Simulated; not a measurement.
# Structure relaxation of K3BAs2

The calculation used an electronic-structure code, DFT PBE, scalar-relativistic, plane waves, PAW. Cutoff 420 eV, Γ-centred k mesh, Gaussian smearing, no spin polarisation in the final step.

K3BAs2 was placed on the sites of a reported ZrCo3B2 cell (P6/mmm, No. 191), with B in place of Zr, As in place of B, K in place of Co, at a guessed volume.

```
CELL_PARAMETERS angstrom
7.06759 0.00000 0.00000
-3.53380 6.12072 0.00000
0.00000 0.00000 4.42252
ATOMIC_POSITIONS crystal
K 0.50000 0.00000 0.50000
K 0.50000 0.50000 0.50000
K 0.00000 0.50000 0.50000
B 0.00000 0.00000 0.00000
As 0.33333 0.66667 0.00000
As 0.66667 0.33333 0.00000
```

Cell and atoms relax at zero pressure; the relaxation can't lower the symmetry of the start. After a coarse first stage the cell is made exact in the group found at 0.06 Å.

The zero of energy is the elements' standard structures at the same level; no fitted shifts are applied.

(1) Describe the relaxed structure.

(2) What are its volume, energy, density and gap?

Results:

(1) It keeps P6/mmm (No. 191), but not the shape of the type it started on. Conventional cell: a = 6.465 Å, c = 5.367 Å. K has 4 K at 3.23 Å and 4 As at 3.27 Å; around B lie 6 As at 3.73 Å and 12 K at 4.20 Å; around As lie 6 K at 3.27 Å, 3 B at 3.73 Å and 3 As at 3.73 Å.

Space group P6/mmm (No. 191). a = 6.465 Å, b = 6.465 Å, c = 5.367 Å, α = 90.00°, β = 90.00°, γ = 120.00°
```
atom site symmetry x y z
   K    3g mmm  0.5000  0.0000  0.5000
   B    1a     6/mmm  0.0000  0.0000  0.0000
  As    2c      -6m2  0.3333  0.6667  0.0000
```

(2) The volume per atom is 32.37 Å³. The density is 2.38 g/cm³, the energy over the elements is 0.95 eV/atom and the gap on the 6×6×8 mesh is 0 eV (a metal).

The final run used a 6×6×8 mesh on its 6-atom cell and 0.10 eV smearing. The k mesh leaves about 4 meV/atom of noise in metals. Symmetry constrained the relaxation, so the result can be a saddle point. The steps took of the order of 3 core-minutes in all.